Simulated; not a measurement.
This geometry of C₃H₂F (6 atoms, charge -1, multiplicity 1) is a first-order saddle point.

The calculation used an electronic-structure code, RKS PBE-D4/6-31G*.

```xyz
6
Properties=species:S:1:pos:R:3
C -0.816 0.873 0.002
C 0.057 -0.233 0.030
C 0.753 -1.262 0.086
F 1.526 -2.365 0.125
H -0.934 1.334 -0.998
H -0.587 1.653 0.755
```

(1) Which two structures does it join? (They come from a converged band through this point; their orientation in space is the band's.)

(2) How far does it lie above each of them?

Results:

(1) No bond is made or broken.  The two ends are copies of one structure, up to a mirror image or an exchange of like atoms.

Initial state:

```xyz
6
Properties=species:S:1:pos:R:3
C -0.532 0.916 -0.044
C 0.060 -0.292 0.015
C 0.326 -1.583 0.086
F 1.717 -1.963 0.084
H -0.803 1.408 -0.996
H -0.768 1.513 0.856
```

Final state:

```xyz
6
Properties=species:S:1:pos:R:3
C -0.566 0.895 -0.042
C 0.232 -0.188 0.008
C 1.254 -1.022 0.041
F 0.944 -2.429 0.119
H -0.946 1.319 -0.989
H -0.918 1.425 0.862
```

(2) 23.7 kcal/mol above the first and 23.7 kcal/mol above the second. This is the barrier of this one path; another mechanism may lie lower. Limits of this set-up: an anion without diffuse functions, the dipole of an ion depends on the origin.

The run took 2.9 min on 1 thread of Arm Neoverse V2 (shared host), peak memory 0.11 GiB.
